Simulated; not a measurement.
One group Y is varied and pulled off as a radical: adamantane-like cage (HSi)3(YSi)O6. All species are isolated molecules in the gas phase. Each species was relaxed from one start; no search for lower structures was made at this level. Quantity: electronic energy of homolysis of the Si–C bond between the cage and Y (relaxed doublet parts, no counterpoise, zero-point or spin–orbit term). Level 1: PBE-D3(BJ)/def2-SVP // B3LYP-D3(BJ)/def2-SVP. Level 2: B3LYP-D3(BJ)/def2-SVP. B3LYP has the VWN-RPA correlation part, as in Gaussian. In def2-SVP the basis set superposition error makes bonds too strong.

```csv
case,level 1 (kcal/mol),level 2 (kcal/mol)
allyl: adamantane-like cage (HSi)3(allylSi)O6,83.4,84.1
benzyl: adamantane-like cage (HSi)3(benzylSi)O6,87.4,withheld
trifluoromethyl: adamantane-like cage (HSi)3(trifluoromethylSi)O6,89.0,90.5
n-butyl: adamantane-like cage (HSi)3(n-butylSi)O6,99.1,99.9
"2,2,2-trifluoroethyl: adamantane-like cage (HSi)3(2,2,2-trifluoroethylSi)O6",100.7,101.5
phenyl: adamantane-like cage (HSi)3(phenylSi)O6,109.6,112.2
```

Question: Fit level 2 = a + b·x to the 5 complete rows by least squares, with x = level 1 in kcal/mol. Give a, b and the rms residual, and predict the withheld value.

Answer: Means of the 5 rows: x̄ = 96.36, ȳ = 97.64 kcal/mol. Σ(x − x̄)² = 423.77 and Σ(x − x̄)(y − ȳ) = 443.75, so b = 1.047 and a = ȳ − b·x̄ = -3.25 kcal/mol. The rms residual is 0.57 kcal/mol. At x = 87.4 the line gives 88.3 kcal/mol. The run for benzyl: adamantane-like cage (HSi)3(benzylSi)O6 gave 88.7 kcal/mol, so the line is off by 0.4 kcal/mol, within twice the rms residual.

Codes: unnamed code.
